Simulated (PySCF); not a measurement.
The same groups moved round the core (propene methyl). All species are isolated molecules in the gas phase. One relaxed conformer stands for each flexible species; it need not be the lowest. Strings in code marks are SMILES.

The S1 excitation (TDA) from two functionals at the same geometries (PBE0-D3(BJ)/def2-TZVP), both in PySCF: PBE-D3(BJ)/def2-TZVP and M06-2X/def2-TZVP. Excitations are Tamm–Dancoff values on a coarser integration grid. The basis has no diffuse functions, so Rydberg states are missing or too high.

```
species                         M06-2X/def2-TZVP (eV)
------------------------------  ---------------------
`C(=C)(C)C`                                      7.53
`C=CCC` (C–C–C–C torsion 120°)                   7.95
`C(/C)=C\C`                                      7.74
```

Q: What does PBE-D3(BJ)/def2-TZVP give for each?

A: 
- `C(=C)(C)C`: 6.47
- `C=CCC` (C–C–C–C torsion 120°): 6.99
- `C(/C)=C\C`: 6.76
Over these rows, drawn at random from the members with no instability flagged (it was tested for open shells, ions and some series alone), PBE minus M06-2X: mean -1.00 eV, from -1.05 eV to -0.96 eV.
